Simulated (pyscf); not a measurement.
H₃Si–AsH–GeH₃ + H₂ -> H₃Ge–AsH₂ + SiH₄, a four-centre exchange (singlet surface; As–Si, H–H broken, As–H, H–Si formed). PySCF, gas phase, ωB97X-D3(BJ)/def2-SVP geometries. Energies in kJ/mol from the separated reactants.

Small-basis levels: PySCF, no dispersion term, spherical d functions. 

Quick HF/3-21G single points give ΔE‡ = 415.1 kJ/mol and ΔE = -7.5 kJ/mol. What does ωB97M-D3(BJ)/def2-TZVP give, and how far is the quick result from it?

ωB97M-D3(BJ)/def2-TZVP gives ΔE‡ = 273.4 kJ/mol and ΔE = +9.4 kJ/mol. HF/3-21G lies 141.7 kJ/mol over it in the barrier and 16.9 kJ/mol under it in the reaction energy, so on this step it does not hold to within 12.6 kJ/mol. ωB97M-D3(BJ)/def2-TZVP has limits of its own. At the saddle there is also a short H–Si contact that neither side keeps. One saddle was located; it need not be the lowest between these sides. In the def2 sets elements up to Kr have no core potential.
